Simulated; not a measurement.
This geometry of CH3NOS (7 atoms, charge 0, multiplicity 1) is a first-order saddle point.

Method: RKS PBE0-D4/def2-SVP.

```xyz
7
Properties=species:S:1:pos:R:3
N -0.234 1.090 -0.083
C 0.068 -0.286 0.011
O 1.055 -0.488 0.866
S -0.665 -1.513 -0.797
H -1.223 1.211 0.135
H -0.155 1.363 -1.063
H 1.214 -1.446 0.886
```

**Question.** Which two structures does it join? (They come from a converged band through this point; their orientation in space is the band's.)

**Answer.** No bond is made or broken. The dihedral H5–N1–C2–S4 goes from 0 to 180°. The two ends are copies of one structure, up to a mirror image or an exchange of like atoms.

Initial state:

```xyz
7
Properties=species:S:1:pos:R:3
N -0.455 0.923 -0.117
C -0.035 -0.338 0.051
O 1.294 -0.428 -0.043
S -1.009 -1.643 0.340
H -1.443 1.117 -0.073
H 0.207 1.666 -0.296
H 1.502 -1.365 0.092
```

Final state:

```xyz
7
Properties=species:S:1:pos:R:3
N -0.455 0.921 -0.125
C -0.035 -0.339 0.050
O 1.294 -0.428 -0.038
S -1.009 -1.643 0.339
H 0.208 1.667 -0.293
H -1.443 1.117 -0.076
H 1.503 -1.364 0.098
```

**Question.** How far does it lie above each of them?

**Answer.** 0.81 eV above the first and 0.81 eV above the second. This is the barrier of this one path; another mechanism may lie lower.

Time of the run: 4.5 min on 1 thread of Arm Neoverse V1, with other jobs on the host, peak memory 0.14 GiB.
